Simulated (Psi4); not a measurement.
# C3H5F (allyl fluoride) at PBE/def2-SVP

What is the vertical singlet–triplet gap of C3H5F (allyl fluoride) at PBE/def2-SVP? 

The calculation is run with Psi4 1.11.

2 further runs of the same task are left out: 2 set aside as unsound or not needed.

### Step 1. The system as given

C3H5F has 9 atoms, charge 0, and is taken as a singlet. SMILES: `C=CCF`. The shape is that of a PBE0-D4/def2-TZVP optimisation. This is one conformer, not always the lowest.

Bond lengths: C1–C2 1.324 Å, C2–C3 1.486 Å, C3–F4 1.387 Å, C1–H5 1.084 Å, C1–H6 1.086 Å, C2–H7 1.087 Å, C3–H8 1.096 Å, C3–H9 1.094 Å. Some angles: C1–C2–C3 123.6°, C2–C3–F4 110.3°, C1–C2–H7 120.6°, C3–C2–H7 115.9°, C2–C1–H5 121.7°, C2–C1–H6 121.3°, C2–C3–H8 111.1°, C2–C3–H9 111.2°, F4–C3–H8 106.9°, F4–C3–H9 108.2°.

### Step 2. The energy at PBE/def2-SVP

File input.json:

```json
{
  "schema_name": "qcschema_input",
  "schema_version": 1,
  "molecule": {
    "schema_name": "qcschema_molecule",
    "schema_version": 2,
    "symbols": ["C", "C", "C", "F", "H", "H", "H", "H", "H"],
    "geometry": [-1.0922617, 2.12121757, -1.14895348, 0.66612846, 0.40704701, -0.66782921, 0.37889009, -1.61155844, 1.26328191, 0.8135271, -3.96502335, 0.19331898, -0.79840929, 3.60786512, -2.52599691, -2.89449351, 2.1051549, -0.1683746, 2.45626602, 0.43595982, -1.67524221, 1.75706735, -1.38101185, 2.79150343, -1.52463104, -1.61061358, 2.06868319],
    "molecular_charge": 0,
    "molecular_multiplicity": 1,
    "fix_symmetry": "c1"
  },
  "driver": "energy",
  "model": {
    "method": "pbe",
    "basis": "def2-SVP"
  },
  "keywords": {
    "puream": true,
    "e_convergence": 1e-09,
    "d_convergence": 1e-08,
    "scf_type": "pk",
    "dft_radial_points": 99,
    "dft_spherical_points": 590,
    "scf_properties": ["QUADRUPOLE", "MAYER_INDICES", "LOWDIN_CHARGES"]
  }
}
```

Run with:

```console
$ psi4 --qcschema input.json -n 1 --memory 1600MB
```

stdout:

```text
[...]
  Running in c1 symmetry.
[...]
  Nuclear repulsion =  114.580608380919870
[...]
  Multiplicity = 1
[...]
  Nalpha       = 16
  Nbeta        = 16
[...]
    Number of basis functions: 81
[...]
   @RKS iter   1:  -216.38140638415410   -1.31153e-01   9.21146e-03 ADIIS/DIIS
[...]
   @RKS iter  12:  -216.70941103221190   -7.10543e-13   1.94622e-09 DIIS
[...]
    Orbital Energies [Eh]
    ---------------------
    Doubly Occupied:
       1A    -24.231381     2A     -9.964626     3A     -9.905175
       4A     -9.902971     5A     -1.058326     6A     -0.717414
       7A     -0.612084     8A     -0.511862     9A     -0.447654
      10A     -0.430460    11A     -0.414949    12A     -0.377753
      13A     -0.335219    14A     -0.283661    15A     -0.276754
      16A     -0.247176
[...]
  @RKS Final Energy:  -216.70941103221190
   => Energetics <=
    Nuclear Repulsion Energy =            114.5806083809198697
    One-Electron Energy =                -522.9286544449691974
    Two-Electron Energy =                 219.9396517585630590
    DFT Exchange-Correlation Energy =     -28.3010167267256598
    Empirical Dispersion Energy =           0.0000000000000000
    VV10 Nonlocal Energy =                  0.0000000000000000
    Total Energy =                       -216.7094110322119036
[...]
 Multipole Moments:
 ------------------------------------------------------------------------------------
     Multipole            Electronic (a.u.)      Nuclear  (a.u.)        Total (a.u.)
 ------------------------------------------------------------------------------------
 L = 1.  Multiply by 2.5417464519 to convert [e a0] to [Debye]
 Dipole X            :          1.2826281           -1.3622171           -0.0795890
 Dipole Y            :         -4.9706787            5.5635043            0.5928256
 Dipole Z            :         -0.0075529            0.2285317            0.2209788
 Magnitude           :                                                    0.6376584
 L = 2.  Multiply by 1.3450342976 to convert [e a0^2] to [Debye ang]
 Quadrupole XX       :        -52.8824038           36.0191087          -16.8632951
 Quadrupole XY       :         47.9636044          -47.9835653           -0.0199608
[...]
```

The result, in JSON:

```text
{
 "driver": "energy",
 "model": {
  "method": "pbe",
  "basis": "def2-SVP"
 },
 "success": true,
 "return_result": -216.7094110322119,
 "properties": {
  "calcinfo_nbasis": 81,
  "calcinfo_nmo": 81,
  "calcinfo_nalpha": 16,
  "calcinfo_nbeta": 16,
  "calcinfo_natom": 9,
  "nuclear_repulsion_energy": 114.58060838091987,
  "return_energy": -216.7094110322119,
  "scf_one_electron_energy": -522.9286544449692,
  "scf_two_electron_energy": 219.93965175856306,
  "scf_xc_energy": -28.30101672672566,
  "scf_dipole_moment": [-0.07958900465672669, 0.5928256302928174, 0.22097880405054904],
  "scf_total_energy": -216.7094110322119,
  "scf_iterations": 12
 }
}
```

It took 19 s on 1 thread of Intel Xeon Platinum 8488C (Sapphire Rapids), shared host; peak memory 0.83 GiB.

### Step 3. The triplet

File job.dat:

```
memory 1.6 GB

molecule m {
  0 3
  C     -1.09226170     2.12121757    -1.14895348
  C      0.66612846     0.40704701    -0.66782921
  C      0.37889009    -1.61155844     1.26328191
  F      0.81352710    -3.96502335     0.19331898
  H     -0.79840929     3.60786512    -2.52599691
  H     -2.89449351     2.10515490    -0.16837460
  H      2.45626602     0.43595982    -1.67524221
  H      1.75706735    -1.38101185     2.79150343
  H     -1.52463104    -1.61061358     2.06868319
  units au
  symmetry c1
}

set {
  basis def2-SVP
  reference uks
  puream true
  e_convergence 1e-09
  d_convergence 1e-08
  scf_type pk
  dft_radial_points 99
  dft_spherical_points 590
  maxiter 200
}

e_tot, wfn = energy('pbe', return_wfn=True)
oeprop(wfn, 'DIPOLE', 'LOWDIN_CHARGES', 'WIBERG_LOWDIN_INDICES')
```

Run with:

```console
$ psi4 -n 1 job.dat job.out
```

job.out:

```text
[...]
  Running in c1 symmetry.
[...]
  Nuclear repulsion =  114.580608380919870
[...]
  Multiplicity = 3
[...]
  Nalpha       = 17
  Nbeta        = 15
[...]
    Number of basis functions: 81
[...]
   @UKS iter   1:  -215.70560087808383    5.44653e-01   1.37090e-02 DIIS/ADIIS
[...]
   @UKS iter  14:  -216.54292525010806   -9.32232e-12   9.95505e-09 DIIS
[...]
   @S^2 Observed:                2.005678826E+00
[...]
    Orbital Energies [Eh]
    ---------------------
    Alpha Occupied:
       1A    -24.230409     2A     -9.964183     3A     -9.906699
       4A     -9.906169     5A     -1.058444     6A     -0.743977
       7A     -0.622082     8A     -0.519087     9A     -0.454161
      10A     -0.434435    11A     -0.421267    12A     -0.386654
      13A     -0.338901    14A     -0.306872    15A     -0.279708
      16A     -0.274485    17A     -0.083035
    Alpha Virtual:
      18A      0.052820    19A      0.058622    20A      0.075495
      21A      0.105767    22A      0.120114    23A      0.130767
      24A      0.222974    25A      0.303467    26A      0.352669
[...]
  @UKS Final Energy:  -216.54292525010806
   => Energetics <=
    Nuclear Repulsion Energy =            114.5806083809198697
    One-Electron Energy =                -522.6734967368337266
    Two-Electron Energy =                 219.9069559326297281
    DFT Exchange-Correlation Energy =     -28.3569928268239657
    Empirical Dispersion Energy =           0.0000000000000000
    VV10 Nonlocal Energy =                  0.0000000000000000
    Total Energy =                       -216.5429252501080555
[...]
 Multipole Moments:
 ------------------------------------------------------------------------------------
     Multipole            Electronic (a.u.)      Nuclear  (a.u.)        Total (a.u.)
 ------------------------------------------------------------------------------------
 L = 1.  Multiply by 2.5417464519 to convert [e a0] to [Debye]
 Dipole X            :          1.2974922           -1.3622171           -0.0647249
 Dipole Y            :         -4.9791842            5.5635043            0.5843201
 Dipole Z            :         -0.0040473            0.2285317            0.2244845
 Magnitude           :                                                    0.6292953
[...]
```

It took 28 s on 1 thread of Intel Xeon Platinum 8488C (Sapphire Rapids), shared host; peak memory 0.83 GiB.

### Step 4. What came out

At PBE/def2-SVP:

| quantity | value |
| --- | --- |
| singlet: total energy | -216.70941 Eh |
| singlet: dipole moment | 1.62 D |
| singlet: HOMO energy | -6.73 eV |
| singlet: LUMO energy | -1.07 eV |
| singlet: HOMO–LUMO gap | 5.66 eV |
| triplet: total energy | -216.54293 Eh |
| triplet: dipole moment | 1.60 D |
| triplet: HOMO energy (highest over α and β) | -2.26 eV |
| triplet: ⟨S²⟩ | 2.006 |
| vertical energy of the triplet above the singlet | 4.530 eV |

At this shape the triplet lies 4.53 eV (437 kJ/mol) above the singlet.
